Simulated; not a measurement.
A run for the program: R-PBE0/def2-TZVPP on H2O2 (SMILES OO), a point of a torsion scan.

Input:
```yaml
crystal:
  periodic: [false, false, false]
  atoms:
    - {symbol: O, position_ang: [-0.65852782, 0.37196446, 0.27011592]}
    - {symbol: O, position_ang: [0.65245759, 0.37416489, -0.28226957]}
    - {symbol: H, position_ang: [-1.12938991, -0.37378509, -0.11990206]}
    - {symbol: H, position_ang: [0.70432366, -0.37071261, -0.89254399]}
basis:
  gaussian:
    orbitals: def2-TZVPP
hamiltonian:
  xc: {name: PBE0}
scf: {lower_state_search: off}
```

It printed:

```
WARN dft: RAYON_NUM_THREADS=2 ignored (pool sized by the plan → 2); use --threads N
Functional definition: PBE0
these checks for a lower state are left out or cut short: stability, starts, cluster_reference, orbital_swaps, neighbouring_geometries, increment
integrals: 0.01 GiB planned
420 factors; their error is unknown
mean field: 0.18 GiB planned
mean field evaluation 1: about -4118.6679 eV, gradient 3.8e1 eV
mean field evaluation 2: about -4117.5087 eV, gradient 4.7e1 eV
mean field evaluation 4: about -4121.0446 eV, gradient 3.4e-1 eV
mean field evaluation 8: about -4121.0510 eV, gradient 3.4e-3 eV
mean field evaluation 16: about -4121.0510 eV, gradient 1.2e-6 eV
mean field -4121.05096708 eV, -151.4458296917 hartree, gradient 1.2e-6 eV, S^2 0.000000; 0 other end points of the search recorded, 0 dependent functions left out
reference -4121.05098302 eV, -151.4458302774 hartree; 9, 9 occupied and 81, 81 virtual orbitals, 420 factors
Total energy: -4121.05098302 eV, -151.4458302774 hartree
Checks for a lower state left out: stability, starts, cluster_reference, orbital_swaps, neighbouring_geometries, increment
```

The run converged.

Cost: about 0.28 core-seconds (a rough figure).
